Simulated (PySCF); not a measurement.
Potential energy surface of CH₂, singlet (an excited state: the ground state is a triplet): map of symmetric stretch and bend. Scanned: C-H bond length and H-C-H angle.

Calculation: restricted B3LYP/6-31G*, spherical d run with PySCF.

Energy in kcal/mol above the lowest grid point; x is the C-H bond length (Å), y the H-C-H angle (°).

```
|@*+**%@@@@@|
|%*+**%@@@@@|
|%+++*#@@@@@|
|#+==+*%@@@@|
|*-::-=*#%@@|
|+-..:-=*#%@|
|+:...:-=*#@|
|+:   .:-+*%|
|+:   .:-=*%|
|*:.  .:-=+#|
|*-.  .:-=*%|
|@+-::-==*#@|
```
Scale: ten equal steps from 0.0 (start of ' ') to 60.6 (end of '@'), in the order ' .:-=+*#%@'; x runs from 0.940 to 1.50, y from 70.0 (bottom) to 180 (top).

Values above 61 kcal/mol are shown as the top step.

Q: Where are the minima of this surface on the grid?

A: Points that lie below all their neighbours on the grid: x = 1.12, y = 99.15 (0.0 kcal/mol).
